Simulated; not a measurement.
Program: an electronic-structure code.

input.yaml

```yaml
crystal:
  periodic: [false, false, false]
  atoms:
    - { symbol: C, position_ang: [-1.728166, 1.025216, -1.589609] }
    - { symbol: Si, position_ang: [-0.191973, 0.869679, -0.776733] }
    - { symbol: Si, position_ang: [0.699634, -0.653889, 0.833012] }
    - { symbol: H, position_ang: [-2.413249, 0.200799, -1.242483] }
    - { symbol: H, position_ang: [0.928142, 1.862243, -1.062165] }
    - { symbol: H, position_ang: [1.136298, -0.10456, 2.194743] }
    - { symbol: H, position_ang: [1.91377, -1.502099, 0.441677] }
    - { symbol: H, position_ang: [-0.344456, -1.69739, 1.201567] }
magnetization:
  spin_polarized: true
  initial_magnetization: 1
total_charge: -1
basis:
  gaussian: { orbitals: def2-SVP }
hamiltonian:
  xc: pbe
md:
  timestep: 2.0
  n_steps: 25
  ensemble: nvt_nose_hoover
  temperature: 300.0
  initial_velocities: maxwell_boltzmann
  seed: 169823
  nose_hoover: { tau: 300.0, chain_length: 3 }
```

Command:

```bash
$ dft run input.yaml --threads 1 --pin off --max-ram 2048MiB --backend cpu --events-out ev --progress --plain --runs-dir out
```

What happens when this is run?

The input was rejected before any iteration.

```
Error: a molecule whose nuclei and cores have a total charge of 39 cannot have a net charge of -1 together with 1 unpaired electrons
```

Run time: the PBE/def2-SVP dynamics run behind this (8 atoms in its input) lasted 0.04 s of wall time on one thread of Arm Neoverse N1. The host was shared with other jobs. The program was a development build.
